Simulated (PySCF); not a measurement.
A geometry optimisation, step by step.

C₂H₃N₃.
Bonds: C1–C2 (aromatic), C2–N3 (aromatic), N3–N4 (aromatic), N4–N5 (aromatic), C1–N5 (aromatic). Hydrogens: H6 on C1; H7 on C2; H8 on N3.

Method: PBE0-D3(BJ)/def2-SVP geometry optimisation, gas phase in PySCF 2.14.0; density fitting, grid level 1; the optimiser is geomeTRIC in internal coordinates, started from a GFN2-xTB structure with every atom displaced at random (about 0.01 Å). The frame can shift and turn from step to step; on so coarse a grid that alone can change the energy by a few meV, and forces under 0.02 eV/Å are noise.

Step 0: E = -6579.0883 eV, largest atomic force 2.579 eV/Å
```
atom  x, y, z in Å  |  force x, y, z in eV/Å
C1     -1.040    0.208    0.057   -2.045   1.548  -0.265
C2      0.200    0.701   -0.199    0.580   0.395  -0.156
N3      0.974   -0.381   -0.024    2.273   0.449  -0.215
N4      0.290   -1.430    0.316   -0.857  -1.234   0.190
N5     -0.968   -1.081    0.351    0.709  -1.241   0.416
H6     -2.007    0.744    0.027    0.497  -0.295   0.021
H7      0.594    1.664   -0.472    0.067   0.362  -0.102
H8      2.012   -0.444   -0.108   -1.225   0.016   0.112
```

Step 1: E = -6579.0132 eV, largest atomic force 2.034 eV/Å
```
atom  x, y, z in Å  |  force x, y, z in eV/Å
C1     -0.920    0.312    0.479    0.872   0.121   0.237
C2      0.213    0.689   -0.200    0.174   0.723  -0.563
N3      0.939   -0.446   -0.377   -1.948   0.216   0.543
N4      0.254   -1.468    0.160    0.292  -0.786   0.003
N5     -0.816   -1.020    0.707    0.028  -0.368  -0.115
H6     -1.724    0.913    0.890   -0.100   0.047  -0.054
H7      0.549    1.649   -0.579   -0.007   0.085  -0.026
H8      1.561   -0.650   -1.139    0.689  -0.038  -0.025
```

Step 2: E = -6578.9550 eV, largest atomic force 2.064 eV/Å
```
atom  x, y, z in Å  |  force x, y, z in eV/Å
C1     -0.883    0.295    0.464   -0.880   0.576   1.007
C2      0.220    0.741   -0.222   -0.529  -1.530   0.358
N3      0.878   -0.439   -0.354    1.349  -0.611  -1.438
N4      0.256   -1.505    0.169    0.171   1.093  -0.377
N5     -0.812   -1.046    0.702   -0.555   0.488   0.218
H6     -1.694    0.885    0.882   -0.132   0.002  -0.029
H7      0.564    1.701   -0.599    0.000  -0.124  -0.011
H8      1.527   -0.654   -1.102    0.576   0.105   0.271
```

Step 3: E = -6579.0646 eV, largest atomic force 0.864 eV/Å
```
atom  x, y, z in Å  |  force x, y, z in eV/Å
C1     -0.899    0.304    0.475   -0.107   0.233   0.594
C2      0.213    0.719   -0.218   -0.220  -0.639   0.049
N3      0.898   -0.443   -0.368    0.143  -0.312  -0.793
N4      0.256   -1.492    0.162   -0.020   0.531  -0.150
N5     -0.816   -1.036    0.702   -0.155   0.130   0.063
H6     -1.707    0.900    0.893   -0.075  -0.013  -0.064
H7      0.555    1.680   -0.594   -0.003  -0.047  -0.018
H8      1.555   -0.654   -1.112    0.436   0.118   0.320
```

Step 4: E = -6579.1288 eV, largest atomic force 0.728 eV/Å
```
atom  x, y, z in Å  |  force x, y, z in eV/Å
C1     -0.900    0.312    0.498    0.022  -0.007   0.147
C2      0.195    0.703   -0.237    0.114   0.010   0.157
N3      0.892   -0.448   -0.393   -0.466  -0.221  -0.514
N4      0.239   -1.486    0.138    0.117   0.011   0.000
N5     -0.827   -1.032    0.696    0.056   0.127   0.054
H6     -1.700    0.912    0.925   -0.051  -0.006  -0.083
H7      0.540    1.663   -0.610   -0.013   0.001  -0.012
H8      1.615   -0.646   -1.077    0.221   0.086   0.252
```

Step 5: E = -6579.1508 eV, largest atomic force 0.824 eV/Å
```
atom  x, y, z in Å  |  force x, y, z in eV/Å
C1     -0.908    0.323    0.516    0.649  -0.409  -0.081
C2      0.185    0.685   -0.238    0.171   0.732  -0.338
N3      0.858   -0.464   -0.466   -0.689   0.129   0.413
N4      0.235   -1.481    0.125   -0.076  -0.357   0.051
N5     -0.811   -1.018    0.720   -0.103  -0.175  -0.049
H6     -1.715    0.924    0.927    0.036  -0.008   0.000
H7      0.542    1.646   -0.597   -0.045   0.040  -0.096
H8      1.669   -0.636   -1.047    0.057   0.047   0.100
```

Step 6: E = -6579.1749 eV, largest atomic force 0.428 eV/Å
```
atom  x, y, z in Å  |  force x, y, z in eV/Å
C1     -0.890    0.318    0.523    0.041  -0.147  -0.114
C2      0.181    0.695   -0.254    0.205   0.208   0.159
N3      0.852   -0.462   -0.455   -0.415  -0.036  -0.099
N4      0.218   -1.490    0.108    0.150  -0.105   0.121
N5     -0.824   -1.027    0.709    0.027   0.069  -0.062
H6     -1.692    0.919    0.945    0.003   0.004  -0.015
H7      0.530    1.654   -0.625   -0.020   0.000  -0.029
H8      1.681   -0.629   -1.012    0.008   0.007   0.038
```

Step 7: E = -6579.1793 eV, largest atomic force 0.168 eV/Å
```
atom  x, y, z in Å  |  force x, y, z in eV/Å
C1     -0.888    0.316    0.522   -0.062  -0.049  -0.072
C2      0.185    0.698   -0.249    0.092   0.052   0.078
N3      0.845   -0.463   -0.459   -0.166  -0.022  -0.002
N4      0.223   -1.490    0.117    0.016  -0.069  -0.104
N5     -0.826   -1.028    0.706    0.108   0.084   0.082
H6     -1.692    0.917    0.941   -0.003   0.006  -0.010
H7      0.532    1.657   -0.625   -0.017  -0.003  -0.022
H8      1.676   -0.629   -1.014    0.031   0.001   0.050
```

Step 8: E = -6579.1806 eV, largest atomic force 0.143 eV/Å
```
atom  x, y, z in Å  |  force x, y, z in eV/Å
C1     -0.888    0.315    0.521    0.007   0.037   0.106
C2      0.189    0.701   -0.243   -0.034  -0.071  -0.033
N3      0.834   -0.465   -0.469    0.089  -0.009  -0.063
N4      0.219   -1.493    0.109    0.037   0.090   0.056
N5     -0.817   -1.026    0.716   -0.114  -0.042  -0.076
H6     -1.693    0.915    0.937    0.010   0.001   0.018
H7      0.533    1.658   -0.626   -0.006  -0.004  -0.014
H8      1.678   -0.627   -1.004    0.013  -0.002   0.006
```

Step 9: E = -6579.1817 eV, largest atomic force 0.033 eV/Å
```
atom  x, y, z in Å  |  force x, y, z in eV/Å
C1     -0.887    0.316    0.524    0.003  -0.001  -0.026
C2      0.187    0.699   -0.247    0.014   0.020   0.005
N3      0.834   -0.465   -0.472    0.001   0.014   0.014
N4      0.219   -1.492    0.108   -0.013   0.000   0.003
N5     -0.822   -1.027    0.710   -0.004  -0.029   0.015
H6     -1.690    0.917    0.945    0.004   0.000   0.005
H7      0.529    1.656   -0.631   -0.004   0.000  -0.007
H8      1.685   -0.626   -0.997   -0.001  -0.004  -0.008
```

Step 10: E = -6579.1818 eV, largest atomic force under 0.02 eV/Å
```
atom  x, y, z in Å  |  force x, y, z in eV/Å
C1     -0.888    0.315    0.523   -0.011   0.013   0.000
C2      0.187    0.700   -0.246   -0.002  -0.004   0.008
N3      0.835   -0.465   -0.470   -0.006  -0.003   0.004
N4      0.219   -1.492    0.109    0.009  -0.014  -0.004
N5     -0.823   -1.027    0.710    0.014   0.009  -0.009
H6     -1.690    0.917    0.944    0.001   0.002   0.002
H7      0.529    1.656   -0.631   -0.004  -0.001  -0.003
H8      1.684   -0.627   -0.999   -0.001  -0.002   0.003
```

Problem. Summarise the path.

Solution. The energy falls by 9.02 kJ/mol from step 0 to step 10; nine tenths of that is first reached at step 6. It rises by more than 0.2 meV at steps 1 and 2. The largest force goes from 2.579 to under 0.02 eV/Å. Among the bonds C1–N5 changes most (a near tie, within 0.001 Å, with another), from 1.325 to 1.357 Å; the atoms move by 0.018 Å rms after alignment.

What follows is the cost of the whole optimisation. Time: 22 s wall; peak memory 0.36 GiB. Hardware: one thread of an Arm Neoverse V1, shared host with 32 logical CPUs at a one-minute load of 15.
